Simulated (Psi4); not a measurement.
# HNO2 (nitrous acid) at TPSSh/def2-TZVP

What is the vertical singlet–triplet gap of HNO2 (nitrous acid) at TPSSh/def2-TZVP? 

The results are computed with Psi4 1.11.

## 1. Starting point

HNO2 has 4 atoms, charge 0, and is taken as a singlet. As SMILES, `O=NO`. The coordinates come from a PBE0-D4/def2-TZVP relaxation.

Bond lengths: O1–N2 1.162 Å, N2–O3 1.397 Å, O3–H4 0.967 Å. Angles: O1–N2–O3 111.2°, N2–O3–H4 102.9°.

## 2. The energy at TPSSh/def2-TZVP

File hno2.xyz:

```xyz
4
HNO2
O      0.413650     0.047230     1.437260
N      0.320150    -0.419400     0.377370
O     -0.362650     0.434660    -0.492650
H     -0.371140    -0.062490    -1.321980
```

File hno2_ase.py:

```python
import numpy as np
from ase.calculators.psi4 import Psi4
from ase.io import read

mol = read('hno2.xyz')
calc = Psi4(atoms=mol, method='tpssh', basis='def2-TZVP', memory='2200MB', num_threads=1, charge=0, multiplicity=1, label='calc')
calc.psi4.set_options({'puream': True, 'e_convergence': 1e-09, 'd_convergence': 1e-08, 'scf_type': 'pk', 'dft_radial_points': 99, 'dft_spherical_points': 590})
mol.calc = calc

print(f'energy: {mol.get_potential_energy():.6f} eV')
```

On the command line:

```sh
$ python hno2_ase.py
```

calc.dat:

```text
[...]
  Running in c1 symmetry.
[...]
  Nuclear repulsion =   70.553867106049779
[...]
  Multiplicity = 1
[...]
  Nalpha       = 12
  Nbeta        = 12
[...]
    Number of basis functions: 99
[...]
   @RKS iter   1:  -205.67047554622255   -2.21352e-01   6.28910e-03 ADIIS/DIIS
[...]
   @RKS iter  11:  -205.79605618348654   -2.27374e-12   3.82985e-09 DIIS
[...]
    Orbital Energies [Eh]
    ---------------------
    Doubly Occupied:
       1A    -19.131227     2A    -19.126761     3A    -14.428700
       4A     -1.213985     5A     -1.047392     6A     -0.672929
       7A     -0.555616     8A     -0.497555     9A     -0.495097
      10A     -0.402214    11A     -0.341852    12A     -0.264361
[...]
  @RKS Final Energy:  -205.79605618348654
   => Energetics <=
    Nuclear Repulsion Energy =             70.5538671060497791
    One-Electron Energy =                -421.2588104728013150
    Two-Electron Energy =                 166.9489484948289544
    DFT Exchange-Correlation Energy =     -22.0400613115639565
    Empirical Dispersion Energy =           0.0000000000000000
    VV10 Nonlocal Energy =                  0.0000000000000000
    Total Energy =                       -205.7960561834865416
[...]
 Multipole Moments:
 ------------------------------------------------------------------------------------
     Multipole            Electronic (a.u.)      Nuclear  (a.u.)        Total (a.u.)
 ------------------------------------------------------------------------------------
 L = 1.  Multiply by 2.5417464519 to convert [e a0] to [Debye]
 Dipole X            :          0.3424438           -0.4475488           -0.1051050
 Dipole Y            :         -0.1908622           -0.0906441           -0.2815063
 Dipole Z            :          0.8191472           -1.6187798           -0.7996326
 Magnitude           :                                                    0.8542278
[...]
```

Standard output:

```text
energy: -5599.995927 eV
```

Run time: 32 s. Hardware: 1 thread of Intel Xeon Platinum 8259CL at 2.50GHz (Skylake/Cascade Lake), shared host; peak memory 1.1 GiB.

## 3. The triplet: energy and gradient at UTPSSh/def2-TZVP

File job.json:

```json
{
 "schema_name": "qcschema_input",
 "schema_version": 1,
 "molecule": {
  "schema_name": "qcschema_molecule",
  "schema_version": 2,
  "symbols": ["O", "N", "O", "H"],
  "geometry": [0.78168521, 0.08925176, 2.71602777, 0.60499582, -0.79255114, 0.71312595, -0.68530918, 0.82138836, -0.93097358, -0.70135295, -0.11808899, -2.49818014],
  "molecular_charge": 0,
  "molecular_multiplicity": 3,
  "fix_symmetry": "c1"
 },
 "driver": "gradient",
 "model": {
  "method": "tpssh",
  "basis": "def2-TZVP"
 },
 "keywords": {
  "reference": "uks",
  "puream": true,
  "e_convergence": 1e-09,
  "d_convergence": 1e-08,
  "scf_type": "pk",
  "dft_radial_points": 99,
  "dft_spherical_points": 590,
  "maxiter": 100,
  "scf_properties": ["DIPOLE", "MULLIKEN_CHARGES", "WIBERG_LOWDIN_INDICES"]
 }
}
```

On the command line:

```sh
$ psi4 --qcschema job.json -n 1 --memory 2200MB
```

stdout:

```text
[...]
  Running in c1 symmetry.
[...]
  Nuclear repulsion =   70.553867082187708
[...]
  Multiplicity = 3
[...]
  Nalpha       = 13
  Nbeta        = 11
[...]
    Number of basis functions: 99
[...]
   @UKS iter   1:  -205.61062463753331   -1.61501e-01   5.33886e-03 ADIIS/DIIS
[...]
   @UKS iter  13:  -205.70639611326385   -2.27374e-12   3.57822e-09 DIIS
[...]
   @S^2 Observed:                2.007845978E+00
[...]
  @UKS Final Energy:  -205.70639611326385
   => Energetics <=
    Nuclear Repulsion Energy =             70.5538670821877076
    One-Electron Energy =                -421.2879426712256645
    Two-Electron Energy =                 167.1108853506121363
    DFT Exchange-Correlation Energy =     -22.0832058748380398
    Empirical Dispersion Energy =           0.0000000000000000
    VV10 Nonlocal Energy =                  0.0000000000000000
    Total Energy =                       -205.7063961132638497
[...]
 Multipole Moments:
 ------------------------------------------------------------------------------------
     Multipole            Electronic (a.u.)      Nuclear  (a.u.)        Total (a.u.)
 ------------------------------------------------------------------------------------
 L = 1.  Multiply by 2.5417464519 to convert [e a0] to [Debye]
 Dipole X            :          0.3185007           -0.4475488           -0.1290481
 Dipole Y            :         -0.1801434           -0.0906441           -0.2707875
 Dipole Z            :          0.7576411           -1.6187798           -0.8611387
 Magnitude           :                                                    0.9118877
[...]
  Mulliken Charges: (a.u.)
   Center  Symbol    Alpha    Beta     Spin     Total
       1     O     4.48384  3.65909  0.82475 -0.14292
       2     N     3.90553  3.00140  0.90413  0.09307
       3     O     4.27735  4.00279  0.27456 -0.28015
       4     H     0.33328  0.33672 -0.00344  0.32999
   Total alpha = 13.00000, Total beta = 11.00000, Total charge = -0.00000
  Wiberg Bond Indices using Orthogonal Lowdin Orbitals:
  Total Bond Index:
  Irrep: 1 Size: 4 x 4
[...]
  -Total Gradient:
     Atom            X                  Y                   Z
    ------   -----------------  -----------------  -----------------
       1       -0.020297847996    -0.026452924471    -0.109434087332
       2        0.005579720014     0.033674732562     0.072645068828
       3        0.013421977429    -0.007638061542     0.031852911173
       4        0.001298480102     0.000414772938     0.004941386774
[...]
```

The result, in JSON:

```text
{
 "driver": "gradient",
 "model": {
  "method": "tpssh",
  "basis": "def2-TZVP"
 },
 "success": true,
 "return_result": [-0.02029784799578869, -0.02645292447126693, -0.10943408733209248, 0.005579720013597647, 0.0336747325619301, 0.07264506882825417, 0.013421977428606527, -0.007638061542465935, 0.031852911173418916, 0.001298480101525194, 0.0004147729380833409, 0.004941386774207357],
 "properties": {
  "calcinfo_nbasis": 99,
  "calcinfo_nmo": 99,
  "calcinfo_nalpha": 13,
  "calcinfo_nbeta": 11,
  "calcinfo_natom": 4,
  "nuclear_repulsion_energy": 70.55386708218771,
  "return_energy": -205.70639611326385,
  "return_gradient": [-0.02029784799578869, -0.02645292447126693, -0.10943408733209248, 0.005579720013597647, 0.0336747325619301, 0.07264506882825417, 0.013421977428606527, -0.007638061542465935, 0.031852911173418916, 0.001298480101525194, 0.0004147729380833409, 0.004941386774207357],
  "scf_one_electron_energy": -421.28794267122566,
  "scf_two_electron_energy": 167.11088535061214,
  "scf_xc_energy": -22.08320587483804,
  "scf_dipole_moment": [-0.1290480765866599, -0.27078749757189274, -0.8611387241969357],
  "scf_total_energy": -205.70639611326385,
  "scf_total_gradient": [-0.02029784799578869, -0.02645292447126693, -0.10943408733209248, 0.005579720013597647, 0.0336747325619301, 0.07264506882825417, 0.013421977428606527, -0.007638061542465935, 0.031852911173418916, 0.001298480101525194, 0.0004147729380833409, 0.004941386774207357],
  "scf_iterations": 13
 }
}
```

Wall time 68 s (1 thread of Intel Xeon Platinum 8259CL at 2.50GHz (Skylake/Cascade Lake), shared host); peak memory 1.1 GiB.

## 4. Results

Level: TPSSh/def2-TZVP.

```
                                        quantity          value
                           singlet: total energy  -205.79606 Eh
                          singlet: dipole moment         2.17 D
                            singlet: HOMO energy       -7.19 eV
                            singlet: LUMO energy       -2.70 eV
                          singlet: HOMO–LUMO gap        4.50 eV
                           triplet: total energy  -205.70640 Eh
                          triplet: dipole moment         2.32 D
     triplet: HOMO energy (highest over α and β)       -4.57 eV
                                   triplet: ⟨S²⟩          2.008
               triplet: largest force on an atom     5.883 eV/Å
vertical energy of the triplet above the singlet       2.440 eV
```

At this shape the triplet lies 2.44 eV (235 kJ/mol) above the singlet. Mulliken charges (triplet) run from -0.28 on O3 to +0.33 on H4; they depend strongly on the basis.
